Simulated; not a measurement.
The input, for the program:

```yaml
crystal:
  periodic: [false, false, false]
  atoms:
    - {symbol: Al, position_ang: [-0.007925, 0.193248, 1.647204]}
    - {symbol: P, position_ang: [-0.008758, 0.178823, -1.421211]}
    - {symbol: N, position_ang: [0.039206, -0.644110, -0.023483]}
    - {symbol: H, position_ang: [-0.063571, -1.717461, -0.094169]}
basis:
  gaussian: {orbitals: cc-pVDZ, point_charges: [{charge: -1.00, position_ang: [3.121, -0.844, 0.766]}]}
magnetization: {spin_polarized: true, initial_magnetization: 2}
correlation: {method: bccd_t, electrons: outside_noble_gas, diis_vectors: 12}
```

```sh
$ dft run in.yaml --threads 1 --pin off --events-out ev --progress --plain --max-ram 2393MiB
```

Problem. Roughly how long does this take on 1 thread of Arm Neoverse V1, shared host, and how much host memory?

Solution. 9 s wall and 0.2 GiB.

```
556 factors; integrals over basis functions are off by at most 9.4e-4 eV
mean field evaluation 1: about -17350.3949 eV, gradient 1.8e1 eV
mean field evaluation 2: about -17350.4387 eV, gradient 1.8e1 eV
mean field evaluation 4: about -17352.3506 eV, gradient 2.7e0 eV
mean field evaluation 8: about -17352.4596 eV, gradient 2.0e-1 eV
mean field evaluation 16: about -17352.4646 eV, gradient 4.4e-5 eV
mean field evaluation 32: about -17352.4617 eV, gradient 5.0e-2 eV
mean field evaluation 64: about -17352.4597 eV, gradient 1.7e-1 eV
mean field evaluation 96: about -17348.5997 eV, gradient 1.0e0 eV
mean field evaluation 128: about -17350.1749 eV, gradient 9.2e-2 eV
mean field evaluation 160: about -17348.8727 eV, gradient 6.8e-2 eV
mean field evaluation 192: about -17349.8425 eV, gradient 8.9e-2 eV
mean field evaluation 224: about -17350.2863 eV, gradient 4.7e-1 eV
mean field evaluation 256: about -17347.3135 eV, gradient 1.6e1 eV
mean field -17352.46459482 eV, -637.6913119366 hartree, gradient 1.7e-6 eV, S^2 2.068147; 10 other end points of the search recorded, 0 dependent functions left out
determinant -17352.46459482 eV, -637.6913119366 hartree, with singles and doubles -17361.28095187 eV, -638.0153070822 hartree
determinant -17350.28887042 eV, -637.6113555396 hartree, with singles and doubles -17358.48767586 eV, -637.9126560823 hartree
determinant -17350.17375133 eV, -637.6071249913 hartree, with singles and doubles -17358.25048019 eV, -637.9039393021 hartree
determinant -17349.84358143 eV, -637.5949914710 hartree, with singles and doubles -17358.54074595 eV, -637.9146063722 hartree
determinant -17349.71883090 eV, -637.5904069739 hartree, with singles and doubles -17358.81401153 eV, -637.9246486971 hartree
determinant -17349.39860285 eV, -637.5786388099 hartree, with singles and doubles -17358.26188386 eV, -637.9043583792 hartree
11 core orbitals not correlated: weight in the atoms' cores, before any rotation towards them, 1.000 or more for the frozen orbitals, at most 0.000 for the correlated occupied ones
reference -17352.46459482 eV, -637.6913119366 hartree; 8, 6 occupied and 36, 38 virtual orbitals, 556 factors
second order -7.89369415 eV of doubles, -0.00000000 eV of singles
cycle   1  -8.79821011 eV  change    1.8e-2 eV  update   1.2e-2
cycle   2  -8.80191813 eV  change   -3.7e-3 eV  update   6.3e-3
cycle   3  -8.79746486 eV  change    4.5e-3 eV  update   4.6e-3
cycle   4  -8.79446256 eV  change    3.0e-3 eV  update   2.5e-3
cycle   5  -8.79692988 eV  change   -2.5e-3 eV  update   1.1e-3
cycle   6  -8.79723280 eV  change   -3.0e-4 eV  update   3.8e-4
cycle   7  -8.79723787 eV  change   -5.1e-6 eV  update   1.6e-4
cycle   8  -8.79726784 eV  change   -3.0e-5 eV  update   7.8e-5
cycle   9  -8.79725845 eV  change    9.4e-6 eV  update   3.9e-5
cycle  10  -8.79725088 eV  change    7.6e-6 eV  update   1.9e-5
cycle  11  -8.79725262 eV  change   -1.7e-6 eV  update   9.6e-6
perturbative correction -0.31098159 eV, -0.0114283627 hartree
Total energy: -17361.57282903 eV, -638.0260333702 hartree
```
